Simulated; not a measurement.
Program: an electronic-structure code.

Input file:

```yaml
crystal:
  periodic: [false, false, false]
  atoms:
    - { symbol: Al, position_ang: [-0.619836, 0.350657, 0.104949] }
    - { symbol: "N", position_ang: [-0.036182, 0.198669, 1.788948] }
    - { symbol: C, position_ang: [0.438121, -0.376516, -1.383667] }
    - { symbol: H, position_ang: [1.414891, -0.796966, -1.065788] }
    - { symbol: H, position_ang: [-2.018706, 1.105555, -0.0838] }
    - { symbol: H, position_ang: [0.834512, -0.25241, 2.079471] }
    - { symbol: H, position_ang: [-0.533262, 0.545, 2.613005] }
    - { symbol: H, position_ang: [-0.120124, -1.182061, -1.909595] }
    - { symbol: H, position_ang: [0.640488, 0.408072, -2.143421] }
magnetization:
  spin_polarized: true
basis:
  gaussian: { orbitals: def2-SVP }
hamiltonian:
  xc: pbe
  dispersion: d4
neb:
  order_check: false
  images: 5
  f_tol: 0.05
  max_iterations: 8
  final_atoms:
    - { symbol: Al, position_ang: [-0.83747833, 0.3792914, -0.29291975] }
    - { symbol: "N", position_ang: [0.40000691, 0.03372739, 1.33412795] }
    - { symbol: C, position_ang: [0.00213488, -0.31420672, -1.74868046] }
    - { symbol: H, position_ang: [1.21771822, -0.48397216, 0.97634634] }
    - { symbol: H, position_ang: [-2.09037794, 1.13753674, 0.34744708] }
    - { symbol: H, position_ang: [0.75438518, 0.88957683, 1.78674331] }
    - { symbol: H, position_ang: [-0.02501353, -0.54004601, 2.07771026] }
    - { symbol: H, position_ang: [-0.40979425, -0.28616465, -2.77295027] }
  initial_path: idpp
```

Command:

```bash
$ dft run input.yaml --threads 2 --pin off --max-ram 3072MiB --backend cpu --events-out ev --progress --plain --runs-dir out
```

**Question.** Does this input run?

**Answer.** The input was rejected before any iteration.

```
Error: invalid value for `neb.final_atoms`: lists 8 atoms but crystal.atoms has 9 — the final endpoint must contain the same atoms in the same order
```

The PBE-D4/def2-SVP path search behind this (9 atoms in its input) lasted 0.03 s of wall time on 2 threads of Arm Neoverse N1. The host was shared with other jobs. The program was a development build.
